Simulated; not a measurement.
Input:

Input:
```yaml
crystal:
  periodic: [false, false, false]
  atoms:
    - {symbol: N, position_ang: [-0.00000000, -0.00000000, -1.19434265]}
    - {symbol: N, position_ang: [-0.00000000, -0.00000000, -0.07337328]}
    - {symbol: O, position_ang: [0.00000000, 0.00000000, 1.10925144]}
basis:
  gaussian:
    orbitals: aug-cc-pVTZ
magnetization: {spin_polarized: true, initial_magnetization: 2}
correlation: {method: ccsd_t, electrons: outside_noble_gas}
```

**Question.** Predict the final energy.

**Answer.** -184.19066 Eh (CCSD(T)/aug-cc-pVTZ). The basis has 138 functions.

This state (charge 0, triplet) is run at the relaxed geometry of the species with charge 0 and multiplicity 1, and is a spin state other than that species' own. The unrestricted reference has both unpaired electrons in π-type orbitals of one plane, so it breaks the cylindrical symmetry of N2O and is not a pure Σ or Δ state.
